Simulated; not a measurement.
Voigt–Reuss–Hill shear modulus (GPa) of 37 elemental solids other than molecular ones, computed with PBE (PAW) and with PBEsol (PAW). The set holds measured phases with no doubt noted on the run or the magnetic state but for the caveats below. 8 more of the class have both values but aren't in it, for one of these reasons: built or high-temperature cells, doubts on the run or the magnetic state, unlike cells, values of zero, layered or molecular crystals. Solids without a value at one level (not run, failed, or a magnetic order lost), or held back for tests, aren't counted.

Every twentieth of the way through the set, in order of the shift (worked out from unrounded values):

```tsv
solid	PBE	PBEsol	shift (%)
hcp Zr	34.4	32.0	-7.1
fcc Ca	8.54	8.51	-0.3
hcp Be	162	165	+1.4
hcp Hf	56.2	57.1	+1.7
bcc Na	2.90	3.02	+4.0
hcp Sc	32.1	34.1	+6.4
hcp Re	176	189	+7.5
hcp Tc	143	155	+8.7
bcc Rb	0.88	0.96	+9.2
hcp Ru	197	217	+10.3
fcc Al	24.3	27.0	+11.2
bcc Cs	0.62	0.69	+11.9
fcc Pb	10.9	12.4	+14.1
fcc Ni	98.6	113	+14.8
double-hcp La	17.0	19.8	+16.7
hcp Co	104	122	+18.1
fcc Pd	41.6	51.2	+23
hcp Zn	41.8	52.2	+25
hcp Tl	4.74	5.99	+26
fcc Ag	27.9	37.0	+33
hcp Cd	13.6	24.6	+81
```

The shift from PBE to PBEsol has a median of +11.2 %, and eight in ten lie between +0.7 % and +27 %; PBEsol is the larger in 33 of 37. Each level is at its own cell, so the shift holds the change of volume too.

The program's runs of these crystals have no spin polarisation, but for bcc Fe, hcp Co, fcc Ni.

Density-functional runs with spin start from parallel moments for bcc Fe, parallel moments for hcp Co, parallel moments for fcc Ni.

Spin–orbit coupling is left out, also for the solids with elements from indium on (fcc Pt, hcp Os, bcc Ba, white tin (β-Sn), double-hcp La, hcp Tl, fcc Ir, hcp Re, bcc Cs, hcp Hf and 3 more); its size isn't shown.

Each level is taken at its own relaxed cell. The program's density-functional and Hartree–Fock values are scalar-relativistic unless marked +SOC, with PAW data made under PBE.
